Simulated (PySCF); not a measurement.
# doublet [SF4]+: levels of theory compared

Wanted: a comparison of 6 runs (U-revPBE/6-311+G**, UBLYP/6-311+G**, UM06-L/6-311+G**, UPBE/6-311+G**, UPBE0/6-311+G**, USVWN5/6-311+G**) of doublet [SF4]+. The job is set up through a Python script.

Program for the calculation: PySCF 2.14.0.

2 further runs of the same task are left out: 2 set aside as unsound or not needed.

## Step 1: Starting point

The species is [SF4]+ (5 atoms), meant as a doublet with charge +1. SMILES of the parent species: `FS(F)(F)F`. The shape is that of a PBE0-D4/def2-TZVP optimisation. That shape belongs to the parent species and isn't relaxed for this state.

Bond lengths: F1–S2 1.553 Å, S2–F3 1.649 Å, S2–F4 1.649 Å, S2–F5 1.553 Å. Angles: F1–S2–F3 87.6°, F1–S2–F4 87.6°, F1–S2–F5 101.3°, F3–S2–F4 172.5°, F3–S2–F5 87.6°, F4–S2–F5 87.6°.

## Step 2: The energy at U-revPBE/6-311+G(d,p) (run 1)

Contents of input.xyz:

```xyz
5
F4S
F     -0.561200    -0.228000     1.172800
S      0.064000    -0.357400    -0.243000
F      1.536700    -0.462000     0.491400
F     -1.440100    -0.077300    -0.858200
F      0.400600     1.124600    -0.563100
```

Contents of run.py:

```python
from pyscf import gto, dft

mol = gto.M(
    atom='input.xyz',
    max_memory=1860,
    basis='6-311+g**',
    charge=1,
    verbose=3,
    spin=1,
)

mf = dft.UKS(mol, xc='revpbe')
mf.conv_tol = 1e-10
mf.grids.level = 5
mf.kernel()
if not mf.converged:
    mf = mf.newton().run(mf.mo_coeff, mf.mo_occ)

energy = mf.e_tot
print(f'total energy: {energy:.8f} hartree')
```

Started as:

```
OMP_NUM_THREADS=1 python run.py
```

Log:

```text
WARN: HOMO -0.312835377878585 >= LUMO -0.312835377878613

converged SCF energy = -796.945579550788  <S^2> = 0.75289486  2S+1 = 2.0028928
total energy: -796.94557955 hartree
```

Run time: 48 s. Hardware: 1 thread of Arm Neoverse V1, shared host; peak memory 0.67 GiB.

## Step 3: The energy at UBLYP/6-311+G(d,p) (run 2)

Contents of mol.xyz:

```xyz
5
F4S
F     -0.561200    -0.228000     1.172800
S      0.064000    -0.357400    -0.243000
F      1.536700    -0.462000     0.491400
F     -1.440100    -0.077300    -0.858200
F      0.400600     1.124600    -0.563100
```

Contents of calc.py:

```python
from pyscf import gto, dft

system = gto.M(
    atom='mol.xyz',
    verbose=4,
    charge=1,
    max_memory=1860,
    spin=1,
    basis='6-311+g**',
)

mf = dft.UKS(system, xc='blyp')
mf.conv_tol = 1e-10
mf.grids.level = 5
mf.kernel()
if not mf.converged:
    mf = mf.newton().run(mf.mo_coeff, mf.mo_occ)

energy = mf.e_tot
print('Final energy', energy)
```

Started as:

```
OMP_NUM_THREADS=1 python calc.py
```

Log:

```text
PySCF version 2.14.0

[... 56 lines left out ...]
WARN: HOMO -0.311195645133196 >= LUMO -0.311195645133182
[... 54 lines left out ...]
converged SCF energy = -797.135588906337  <S^2> = 0.75272838  2S+1 = 2.0027265
Final energy -797.135588906337
```

It took 48 s on 1 thread of Arm Neoverse V1, shared host; peak memory 0.67 GiB.

## Step 4: The energy at UM06-L/6-311+G(d,p) (run 3)

mol.xyz is that of step 3.

Contents of run.py:

```python
from pyscf import gto, dft

molecule = gto.Mole()
molecule.atom = 'mol.xyz'
molecule.spin = 1
molecule.basis = '6-311+g**'
molecule.max_memory = 1860
molecule.verbose = 4
molecule.charge = 1
molecule.build()

mf = dft.UKS(molecule, xc='m06-l')
mf.grids.level = 5
mf.conv_tol = 1e-10
mf.kernel()
if not mf.converged:
    mf = mf.newton().run(mf.mo_coeff, mf.mo_occ)

e_final = mf.e_tot
print('E(%s) = %.9f' % ('M06-L', e_final))
```

Started as:

```
OMP_NUM_THREADS=1 python run.py
```

Log:

```text
PySCF version 2.14.0

[... 54 lines left out ...]
WARN: HOMO -0.331740491725895 >= LUMO -0.33174049172591
[... 58 lines left out ...]
converged SCF energy = -797.074520648425  <S^2> = 0.75626429  2S+1 = 2.0062545
E(M06-L) = -797.074520648
```

Wall time 2 min (1 thread of Arm Neoverse V1, shared host); peak memory 0.7 GiB.

Runs 4 to 5 aren't shown in full; the table further down has their settings and results.

## Step 5: A single-point energy at USVWN5/6-311+G(d,p) (run 6)

Contents of job.py:

```python
from pyscf import gto, dft

mol = gto.Mole()
mol.atom = '''
F     -1.060514    -0.430858     2.216271
S      0.120942    -0.675388    -0.459203
F      2.903942    -0.873053     0.928611
F     -2.721395    -0.146076    -1.621763
F      0.757024     2.125186    -1.064105
'''
mol.max_memory = 1860
mol.basis = '6-311+g**'
mol.unit = 'bohr'
mol.charge = 1
mol.verbose = 4
mol.spin = 1
mol.build()

mf = dft.UKS(mol, xc='svwn')
mf.conv_tol = 1e-10
mf.grids.level = 5
mf.kernel()
if not mf.converged:
    mf = mf.newton().run(mf.mo_coeff, mf.mo_occ)

etot = mf.e_tot
print('Final energy', etot)
```

Started as:

```
OMP_NUM_THREADS=1 python job.py
```

Log:

```text
PySCF version 2.14.0

[... 109 lines left out ...]
converged SCF energy = -793.294825579302  <S^2> = 0.75147605  2S+1 = 2.0014755
Final energy -793.2948255793017
```

It took 31 s on 1 thread of Arm Neoverse V1, shared host; peak memory 0.45 GiB.

## Step 6: All runs side by side

| run | level | energy (Eh) | HOMO energy (eV) | LUMO energy (eV) | ⟨S²⟩ | wall time |
| --- | --- | --- | --- | --- | --- | --- |
| 1 | U-revPBE/6-311+G** | -796.945580 | -17.59 | -16.35 | 0.753 | 48 s |
| 2 | UBLYP/6-311+G** | -797.135589 | -17.61 | -16.41 | 0.753 | 48 s |
| 3 | UM06-L/6-311+G** | -797.074521 | -18.13 | -16.36 | 0.756 | 2 min |
| 4 | UPBE/6-311+G** | -796.620668 | -17.67 | -16.46 | 0.753 | 48 s |
| 5 | UPBE0/6-311+G** | -796.610473 | -19.67 | -15.56 | 0.761 | 55 s |
| 6 | USVWN5/6-311+G** | -793.294826 | -17.84 | -16.87 | 0.751 | 31 s |

## Step 7: Results

| quantity | value |
| --- | --- |
| run 6: total energy | -793.29483 Eh |
| run 6: HOMO energy (highest over α and β) | -17.84 eV |
| run 6: LUMO energy (lowest over α and β) | -16.87 eV |
| run 6: ⟨S²⟩ | 0.751 |

In words: Totals of different functionals can't be ranked against each other. All runs together took 5.8 min, the longest 2 min.
